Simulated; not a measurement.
We consider hcp Co, described by PBE (plane waves, PAW).

Settings: plane-wave cutoff 500 eV, 5×5×5 k mesh, Fermi–Dirac smearing 0.1 eV, cell of 36 sites, scalar-relativistic PAW data made under PBE.

Q: Predict the vacancy formation energy before relaxation.

A: 
- vacancy formation energy before relaxation = 1.95 eV

Note: energies are extrapolated to zero smearing, and mesh and cell size move such values by some hundredths of an eV or more.

The computed numbers hold no vibrational or temperature effects.
